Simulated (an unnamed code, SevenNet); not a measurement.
For chalcopyrite AgInS2, the machine-learned potential SevenNet-0 (trained on PBE and PBE+U data) gives:

- equilibrium lattice constant a: 5.942 Å
- lattice parameter c: 11.493 Å
- bulk modulus B0: 49.7 GPa

Q: What does r²SCAN (unnamed code, plane waves, PAW) give for the same quantities?

A: 
- lattice constant a: 5.896 Å (shrinks by 0.8 %)
- lattice parameter c: 11.332 Å (falls by 1.4 %)
- bulk modulus: 59.1 GPa (goes up by 19 %)

Changes are worked out from the printed values.

Unless a cell is named, each level is at its own relaxed cell (SevenNet-0 25.36, r²SCAN 24.62 Å³/atom).

Caveats: the bulk modulus is −V dP/dV from two relaxed cells at ±2 % in volume (r²SCAN); the relaxation could not lower the start's symmetry, so the cell can be a saddle point above a distorted one (SevenNet-0, r²SCAN). The unnamed code's density-functional and Hartree–Fock values are scalar-relativistic unless marked +SOC, with PAW data made under PBE.
